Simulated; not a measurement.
Z-matrix (Å, degrees):
```
C
Cl 1 1.781
C 1 1.519 2 116.6
H 1 1.089 2 107.8 3 121.4
H 1 1.088 2 107.8 3 -121.4
O 3 1.212 1 117.7 2 -179.6
N 3 1.343 1 117.6 2 0.4
H 7 1.005 3 118.4 1 -180.0
H 7 1.004 3 121.2 1 -0.1
```

Charge 0, multiplicity 1.

(1) List the ωB97M-V/def2-TZVPP orbital energies in eV (the Gaussian-basis code of the program). (Estimate.)

Answers

(1) The program gave: Occupied: -2772.35, -525.34, -395.55, -284.75, -283.49, -262.71, -200.25, -200.04, -200.03, -32.18, -28.65, -27.06, -22.87, -19.59, -18.32, -16.34, -16.14, -14.60, -14.21, -13.82, -11.82, -11.37, -10.48, -10.06. Lowest empty: 2.39, 2.65, 2.83, 3.38, 3.96, 4.76, 5.53, 6.70.

Wall time of a run on this molecule: wB97M-V/def2-TZVPP single point, 18 s. It ran on 2 threads of Arm Neoverse V1. Shared host; development build.
